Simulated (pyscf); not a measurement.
H₂C=C=C=CH₂ → :HC–CH=C=CH₂ [singlet], a hydrogen shift (singlet surface; C–H broken, C–H formed). Structures and frequencies: ωB97X-D3(BJ)/def2-SVP in PySCF. MP2 and CC: frozen core, UHF for open shells. ΔMP2 is the change of the MP2 total energy from the triple- to the quadruple-zeta basis. Energies in kcal/mol from the reactant's lowest minimum found.

Small-basis levels: PySCF, no dispersion term, spherical d functions. AM1 to PM7: differences of heats of formation from MOPAC. Cost: rough CPU time at the saddle relative to B3LYP/6-31G*, from one job on a shared machine.

```csv
level,barrier,reaction energy,cost
HF/STO-3G,83.3,+57.4,0.05
BP86/6-31G*,77.0,+67.1,1
PBE/6-31G*,77.5,+68.1,1
B3LYP/STO-3G,92.6,+77.0,0.6
M06-2X/6-31G*,(withheld),+64.9,3
B3LYP/6-311+G**,(withheld),+62.6,2
PBE/def2-SVP,76.0,+68.4,2
PM3,76.8,+65.1,–
PM6,72.4,+58.9,–
CCSD(T)/def2-TZVPP + ΔMP2(QZVPP),(withheld),+62.3,–
```

### Question
What belongs in the gaps?

### Answer

- M06-2X/6-31G*, barrier: 78.3
- B3LYP/6-311+G**, barrier: 75.8
- CCSD(T)/def2-TZVPP + ΔMP2(QZVPP), barrier: 76.2

Against the last row the barrier runs from -3.8 (PM6) to +16.4 kcal/mol (B3LYP/STO-3G). CCSD(T)/def2-TZVPP + ΔMP2(QZVPP) has limits of its own. H₂C=C=C=CH₂ lies 7.2 kcal/mol over its isomer HC≡C–CH=CH₂ (electronic energy, ωB97M-D3(BJ)). :HC–CH=C=CH₂ [singlet] lies 66.6 kcal/mol over its isomer HC≡C–CH=CH₂ (electronic energy, ωB97M-D3(BJ)). One saddle was located; it need not be the lowest between these sides. A restricted singlet here is unstable towards spin polarisation, as is usual where a triplet lies low; its energy is less safe. The CCSD(T) − MP2 part came from the unnamed code, without density fitting, on the same reference.
